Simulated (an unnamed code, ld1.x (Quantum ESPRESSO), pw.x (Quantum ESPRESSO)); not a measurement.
From atom to crystal: ultrasoft potential for calcium

ld1.x (Quantum ESPRESSO) 7.5 input, shortened:

```
&input
   title='Ca', zed=20., rel=1, dft='PBE', iswitch=3,
   config='[Ar] 3d0 4s2 4p0'
 /
 &inputp
   pseudotype=3, tm=.true., lloc=-1, rcloc=1.55,
   nlcc=.true., rcore=1.50
 /
6
3S  1  0   2.00   0.00  1.75  2.10  0.0
4S  2  0   2.00   0.00  1.75  2.10  0.0
3P  2  1   6.00   0.00  1.75  1.95  0.0
4P  3  1   0.00   0.00  1.75  1.95  0.0
3D  3  2   0.00   0.00  1.90  2.20  0.0
3D  3  2   0.00   0.80  1.90  2.20  0.0
 &test
   configts(1)='3s2 3p6 3d0 4s2 4p0'
 /
```

Crystal test: fcc Ca in pw.x 7.5, no spin, 10³ k-points, Fermi–Dirac smearing 0.01 Ry, cutoffs 40/600 Ry. The lattice is a test structure that the element need not adopt, and mesh and smearing are coarse.

pw.x input:

```
&control
  calculation='scf', prefix='x', pseudo_dir='./', outdir='./tmp', tstress=.true., disk_io='none'
/
&system
  ibrav=0, nat=1, ntyp=1, ecutwfc=40, ecutrho=600, nbnd=12,
  occupations='smearing', smearing='fd', degauss=0.01
/
&electrons
  conv_thr=1e-09, mixing_beta=0.4, electron_maxstep=70
/
ATOMIC_SPECIES
Ca 1.0 Ca.UPF
CELL_PARAMETERS angstrom
  0.00000000 2.76486714 2.76486714
  2.76486714 0.00000000 2.76486714
  2.76486714 2.76486714 0.00000000
ATOMIC_POSITIONS crystal
Ca 0.0000 0.0000 0.0000
K_POINTS automatic
10 10 10 0 0 0
```

```bash
pw.x < Ca.scf.in > Ca.scf.out
```

Task: How does the run end?

Result: Failed (cdiaghg: S matrix not positive definite). The atomic test gives a lowest overlap eigenvalue of -1.14 in the p channel. The ghost test of this file was not conclusive. Its overlap operator is not positive definite. The potential misses its own reference levels by up to 2.2 eV, so it is not fit for use. The logarithmic derivative shows an extra or strongly shifted pseudo pole above the reference energy (p near 0.48 Ry). The log shows:

```
Message from routine setup:
     using ibrav=0 with symmetry is DISCOURAGED, use correct ibrav instead
     lattice parameter (alat)  =       7.3890  a.u.
     unit-cell volume          =     285.2656 (a.u.)^3
     number of electrons       =        10.00
     number of Kohn-Sham states=           12
     kinetic-energy cutoff     =      40.0000  Ry
     charge density cutoff     =     600.0000  Ry
     scf convergence threshold =      1.0E-09
     Exchange-correlation= PBE
     number of k points=    47  Fermi-Dirac smearing, width (Ry)=  0.0100
     iteration #  1     ecut=    40.00 Ry     beta= 0.40
     Error in routine cdiaghg (48):
     S matrix not positive definite
```
